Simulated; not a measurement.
Coupled-cluster diagnostics for the cluster C₄H₅⁺.

Geometry of the singlet (PBE-D4/def2-SVP):

```xyz
9

C     0.1810   -0.3448   -0.7995
C    -0.1048    0.6397    0.6087
C    -0.0201   -0.8674    0.6023
C    -0.5308    0.8522   -0.7035
H     0.9928   -0.5985   -1.5101
H    -0.7807    1.7049   -1.3504
H     0.4277    1.3481    1.2743
H     0.8247   -1.3600    1.1182
H    -0.9898   -1.3742    0.7598
```

Correlated methods freeze 4 core orbitals. Another isomer (singlet) lies 0.44 eV lower at PBE0-D4/def2-TZVP; other spin states weren't run for this one.

**Question.** Estimate the CCSD(T) correlation energy, the shares of MP2 and (T), T1 and the reference's ⟨S²⟩ for: charge 1, singlet, own geometry in def2-TZVPP; and the rough time on 4 threads of Arm Neoverse V2 on a shared host.

**Answer.** 
```csv
state,basis,correlation (eV),MP2 share (%),(T) share (%),T1,⟨S²⟩ (pure),wall time
"charge 1, singlet, own geometry",def2-TZVPP,-18.234,91.1,4.7,0.012,0.00 (0.00),20 s
```
Customary marks for T1 are 0.02 (closed shells), 0.045 (open shells) and about 0.05 (3d metals). T1 stays under 0.02 throughout.
